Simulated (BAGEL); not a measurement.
# C5H12S (tert-amyl mercaptan) at HF/STO-3G (density fitting with cc-pvqz-jkfit)

Aim: the vertical ionisation energy of C5H12S (tert-amyl mercaptan) at HF/STO-3G (density fitting with cc-pvqz-jkfit), from 2 runs. 

The results are computed with BAGEL 1.2.2.

4 further runs of the same task are left out: 1 that didn't finish, 3 set aside as unsound or not needed. Runs told in other sessions of the task aren't counted.

**1. The system as given**

C5H12S has 18 atoms, charge 0, and is taken as a singlet. As SMILES, `CCC(C)(C)S`. The shape is that of a PBE0-D4/def2-TZVP optimisation. This is one conformer, not always the lowest.

Some bond lengths: C1–C2 1.517 Å, C2–C3 1.532 Å, C3–C4 1.524 Å, C3–C5 1.521 Å, C3–S6 1.837 Å, C1–H7 1.092 Å, C1–H8 1.092 Å, C1–H9 1.092 Å, C2–H10 1.098 Å, C2–H11 1.094 Å, C4–H12 1.092 Å, C4–H13 1.094 Å, C4–H14 1.093 Å, C5–H15 1.091 Å, C5–H16 1.091 Å, C5–H17 1.095 Å. Some angles: C1–C2–C3 116.5°, C2–C3–C4 108.9°, C2–C3–C5 111.9°, C2–C3–S6 111.3°, C4–C3–C5 109.8°, C4–C3–S6 104.6°, C5–C3–S6 110.0°, C1–C2–H10 109.2°, C1–C2–H11 109.3°, C3–C2–H10 106.9°.

**2. The energy at HF/STO-3G (density fitting with cc-pvqz-jkfit)**

File job.json:

```json
{ "bagel": [

{
  "title": "molecule",
  "basis": "sto-3g",
  "df_basis": "cc-pvqz-jkfit",
  "angstrom": "true",
  "geometry": [
    { "atom": "C", "xyz": [   -0.427530,    0.732120,   -1.876320 ] },
    { "atom": "C", "xyz": [    0.494570,   -0.068410,   -0.976560 ] },
    { "atom": "C", "xyz": [   -0.009790,   -0.350710,    0.442370 ] },
    { "atom": "C", "xyz": [    1.022400,   -1.202040,    1.172790 ] },
    { "atom": "C", "xyz": [   -0.265080,    0.931280,    1.220620 ] },
    { "atom": "S", "xyz": [   -1.527650,   -1.384490,    0.417880 ] },
    { "atom": "H", "xyz": [   -1.369300,    0.205920,   -2.047740 ] },
    { "atom": "H", "xyz": [    0.038310,    0.891140,   -2.851140 ] },
    { "atom": "H", "xyz": [   -0.655620,    1.716620,   -1.461320 ] },
    { "atom": "H", "xyz": [    1.450660,    0.461750,   -0.875440 ] },
    { "atom": "H", "xyz": [    0.720390,   -1.027920,   -1.451430 ] },
    { "atom": "H", "xyz": [    0.700830,   -1.424700,    2.192160 ] },
    { "atom": "H", "xyz": [    1.972540,   -0.662900,    1.222160 ] },
    { "atom": "H", "xyz": [    1.196730,   -2.146490,    0.651740 ] },
    { "atom": "H", "xyz": [   -1.047200,    1.538610,    0.761850 ] },
    { "atom": "H", "xyz": [   -0.573100,    0.705230,    2.242560 ] },
    { "atom": "H", "xyz": [    0.649600,    1.532690,    1.259240 ] },
    { "atom": "H", "xyz": [   -2.370770,   -0.447710,   -0.043420 ] }
  ]
},
{
  "title": "hf"
},
{
  "title": "print",
  "file": "orbitals.molden",
  "orbitals": "true"
}

]}
```

The run is started by

```sh
$ BAGEL_NUM_THREADS=1 BAGEL job.json > job.out
```

The log of the run:

```text
* using 1 threads per process

  ===============================================================
  ===============================================================

  *** Geometry ***

  { "atom" : "C", "xyz" : [     -0.807915,      1.383506,     -3.545731 ] },
  { "atom" : "C", "xyz" : [      0.934602,     -0.129276,     -1.845431 ] },
  { "atom" : "C", "xyz" : [     -0.018500,     -0.662746,      0.835958 ] },
  { "atom" : "C", "xyz" : [      1.932056,     -2.271526,      2.216252 ] },
  { "atom" : "C", "xyz" : [     -0.500929,      1.759864,      2.306638 ] },
  { "atom" : "S", "xyz" : [     -2.886840,     -2.616307,      0.789679 ] },
  { "atom" : "H", "xyz" : [     -2.587602,      0.389132,     -3.869668 ] },
  { "atom" : "H", "xyz" : [      0.072395,      1.684011,     -5.387874 ] },
  { "atom" : "H", "xyz" : [     -1.238942,      3.243942,     -2.761495 ] },
  { "atom" : "H", "xyz" : [      2.741350,      0.872581,     -1.654342 ] },
  { "atom" : "H", "xyz" : [      1.361340,     -1.942487,     -2.742805 ] },
  { "atom" : "H", "xyz" : [      1.324377,     -2.692293,      4.142582 ] },
  { "atom" : "H", "xyz" : [      3.727560,     -1.252699,      2.309548 ] },
  { "atom" : "H", "xyz" : [      2.261492,     -4.056278,      1.231610 ] },
  { "atom" : "H", "xyz" : [     -1.978921,      2.907552,      1.439688 ] },
  { "atom" : "H", "xyz" : [     -1.083002,      1.332692,      4.237824 ] },
  { "atom" : "H", "xyz" : [      1.227566,      2.896364,      2.379619 ] },
  { "atom" : "H", "xyz" : [     -4.480106,     -0.846049,     -0.082052 ] },

  Number of auxiliary basis functions:     1290

  Since a DF basis is specified, we compute 2- and 3-index integrals:
    o Being stored without compression. Storage requirement is 0.022 GB

  Number of basis functions:       46
  Number of electrons      :       58

    * METHOD: MOLECULE                             2.40

  *** RHF ***

  === Nuclear Repulsion ===
   323.4556787901

      * DIIS with orbital gradients will be used.

  === RHF iteration (sto-3g) ===
      0       -587.14543506          0.00814907           0.19
      1       -587.20430938          0.00239927           0.19
      2       -587.20841672          0.00060403           0.19
      3       -587.20876145          0.00006230           0.20
      4       -587.20876519          0.00001418           0.22
      5       -587.20876542          0.00000392           0.22
      6       -587.20876544          0.00000049           0.20
      7       -587.20876544          0.00000010           0.22
      8       -587.20876544          0.00000003           0.21
      9       -587.20876544          0.00000001           0.22
    * SCF iteration converged.

    * Permanent dipole moment:
           (   -0.157431,    -0.376686,     0.088056) a.u.

    * METHOD: HF                                   2.44

    * METHOD: PRINT                                0.00

  ===============================================================
```

Wall time 5.1 s (1 thread of Arm Neoverse V2, shared host); peak memory 0.17 GiB.

**3. The doublet cation at the same level**

File calc.json:

```json
{ "bagel": [

{
  "title": "molecule",
  "basis": "sto-3g",
  "df_basis": "cc-pvqz-jkfit",
  "angstrom": "true",
  "geometry": [
    { "atom": "C", "xyz": [   -0.427530,    0.732120,   -1.876320 ] },
    { "atom": "C", "xyz": [    0.494570,   -0.068410,   -0.976560 ] },
    { "atom": "C", "xyz": [   -0.009790,   -0.350710,    0.442370 ] },
    { "atom": "C", "xyz": [    1.022400,   -1.202040,    1.172790 ] },
    { "atom": "C", "xyz": [   -0.265080,    0.931280,    1.220620 ] },
    { "atom": "S", "xyz": [   -1.527650,   -1.384490,    0.417880 ] },
    { "atom": "H", "xyz": [   -1.369300,    0.205920,   -2.047740 ] },
    { "atom": "H", "xyz": [    0.038310,    0.891140,   -2.851140 ] },
    { "atom": "H", "xyz": [   -0.655620,    1.716620,   -1.461320 ] },
    { "atom": "H", "xyz": [    1.450660,    0.461750,   -0.875440 ] },
    { "atom": "H", "xyz": [    0.720390,   -1.027920,   -1.451430 ] },
    { "atom": "H", "xyz": [    0.700830,   -1.424700,    2.192160 ] },
    { "atom": "H", "xyz": [    1.972540,   -0.662900,    1.222160 ] },
    { "atom": "H", "xyz": [    1.196730,   -2.146490,    0.651740 ] },
    { "atom": "H", "xyz": [   -1.047200,    1.538610,    0.761850 ] },
    { "atom": "H", "xyz": [   -0.573100,    0.705230,    2.242560 ] },
    { "atom": "H", "xyz": [    0.649600,    1.532690,    1.259240 ] },
    { "atom": "H", "xyz": [   -2.370770,   -0.447710,   -0.043420 ] }
  ]
},
{
  "title": "uhf",
  "charge": 1,
  "nopen": 1
},
{
  "title": "print",
  "file": "orbitals.molden",
  "orbitals": "true"
}

]}
```

The run is started by

```sh
$ BAGEL_NUM_THREADS=1 BAGEL calc.json > calc.out
```

The log of the run:

```text
* using 1 threads per process

  ===============================================================
  ===============================================================

  *** Geometry ***

  { "atom" : "C", "xyz" : [     -0.807915,      1.383506,     -3.545731 ] },
  { "atom" : "C", "xyz" : [      0.934602,     -0.129276,     -1.845431 ] },
  { "atom" : "C", "xyz" : [     -0.018500,     -0.662746,      0.835958 ] },
  { "atom" : "C", "xyz" : [      1.932056,     -2.271526,      2.216252 ] },
  { "atom" : "C", "xyz" : [     -0.500929,      1.759864,      2.306638 ] },
  { "atom" : "S", "xyz" : [     -2.886840,     -2.616307,      0.789679 ] },
  { "atom" : "H", "xyz" : [     -2.587602,      0.389132,     -3.869668 ] },
  { "atom" : "H", "xyz" : [      0.072395,      1.684011,     -5.387874 ] },
  { "atom" : "H", "xyz" : [     -1.238942,      3.243942,     -2.761495 ] },
  { "atom" : "H", "xyz" : [      2.741350,      0.872581,     -1.654342 ] },
  { "atom" : "H", "xyz" : [      1.361340,     -1.942487,     -2.742805 ] },
  { "atom" : "H", "xyz" : [      1.324377,     -2.692293,      4.142582 ] },
  { "atom" : "H", "xyz" : [      3.727560,     -1.252699,      2.309548 ] },
  { "atom" : "H", "xyz" : [      2.261492,     -4.056278,      1.231610 ] },
  { "atom" : "H", "xyz" : [     -1.978921,      2.907552,      1.439688 ] },
  { "atom" : "H", "xyz" : [     -1.083002,      1.332692,      4.237824 ] },
  { "atom" : "H", "xyz" : [      1.227566,      2.896364,      2.379619 ] },
  { "atom" : "H", "xyz" : [     -4.480106,     -0.846049,     -0.082052 ] },

  Number of auxiliary basis functions:     1290

  Since a DF basis is specified, we compute 2- and 3-index integrals:
    o Being stored without compression. Storage requirement is 0.022 GB

  Number of basis functions:       46
  Number of electrons      :       58

    * METHOD: MOLECULE                             2.36

  *** Open-shell HF ***

  === Nuclear Repulsion ===
   323.4556787901

      * DIIS with orbital gradients will be used.

  === UHF iteration (sto-3g) ===
      0       -586.92764706          0.01753815           0.38
      1       -586.99666237          0.00609168           0.37
      2       -587.00480653          0.00210616           0.35
      3       -587.00610887          0.00078023           0.36
      4       -587.00654270          0.00014763           0.37
      5       -587.00659876          0.00002819           0.37
      6       -587.00661082          0.00000704           0.37
      7       -587.00661596          0.00000299           0.36
      8       -587.00661919          0.00000100           0.37
      9       -587.00662009          0.00000047           0.37
     10       -587.00662038          0.00000021           0.39
     11       -587.00662042          0.00000009           0.37
     12       -587.00662042          0.00000004           0.36
     13       -587.00662042          0.00000002           0.37
     14       -587.00662042          0.00000001           0.36
    * SCF iteration converged.

    * S^2 (UHF) is 0.7590

    * Permanent dipole moment:
           (    1.157027,     0.503242,    -0.299066) a.u.

    * METHOD: UHF                                  5.88

    * METHOD: PRINT                                0.00

  ===============================================================
```

Run time: 8.4 s. Hardware: 1 thread of Arm Neoverse V2, shared host; peak memory 0.18 GiB.

**4. Summary of results**

Level: HF/STO-3G (density fitting with cc-pvqz-jkfit).

| quantity | value |
| --- | --- |
| singlet C5H12S: total energy | -587.20877 Eh |
| singlet C5H12S: dipole moment | 1.06 D |
| singlet C5H12S: HOMO energy | -6.88 eV |
| singlet C5H12S: LUMO energy | 11.92 eV |
| singlet C5H12S: HOMO–LUMO gap | 18.80 eV |
| doublet cation: total energy | -587.00662 Eh |
| doublet cation: ⟨S²⟩ | 0.759 |
| vertical ionisation energy (to the doublet cation) | 5.501 eV |

What this shows: The vertical ionisation energy comes to 5.50 eV (531 kJ/mol). −ε(HOMO) before ionisation, 6.88 eV, is 1.38 eV above this ionisation energy. In a minimal basis such a difference can be off by several eV, whatever the method.
